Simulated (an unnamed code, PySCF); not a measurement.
The pair A = H2O (SMILES O) (first 3 atoms), B = H2O (SMILES O); geometry from B3LYP-D3(BJ)/def2-TZVP.
(charge 0, multiplicity 1):
```xyz
6

O     -0.09234     0.24595     0.60455
H      0.77792     0.27314     0.19175
H     -0.55069    -0.49809     0.19859
O      0.26954    -0.36821     3.41193
H      0.10934    -0.09216     2.49524
H     -0.12613     0.31726     3.95810
```

Frozen-core correlation. Rows in 6-31G* carry no dispersion term and start afresh at each structure (6-31G* with six Cartesian d functions).

The values were computed with the unnamed code; PySCF for 6-31G* rows. Each number belongs to the level named beside it.

Total energies (hartree), monomers frozen at their geometry in the pair:

```tsv
structure	B3LYP/6-31G*	MP2/aug-cc-pVTZ	CCSD(T)/aug-cc-pVTZ
AB	-152.8294740	-152.6661560	-152.6928880
A in the pair's basis	-76.4109825	-76.3293652	-76.3427067
B in the pair's basis	-76.4092711	-76.3291751	-76.3425199
A	-76.4088124	-76.3289132	-76.3422541
B	-76.4088288	-76.3288563	-76.3421996
```

**Question.** Work out the interaction energy without and with the counterpoise correction, and the superposition error, for each level.

**Answer.** 
E(AB) − E(A) − E(B), times 627.509 kcal/mol, with the monomers in their own basis and then in the pair's basis:
- B3LYP/6-31G*: -7.43 uncorrected, -5.79 corrected; the monomers gain 1.64 kcal/mol from borrowed functions
- MP2/aug-cc-pVTZ: -5.26 uncorrected, -4.78 corrected; the monomers gain 0.48 kcal/mol from borrowed functions
- CCSD(T)/aug-cc-pVTZ: -5.29 uncorrected, -4.81 corrected; the monomers gain 0.48 kcal/mol from borrowed functions
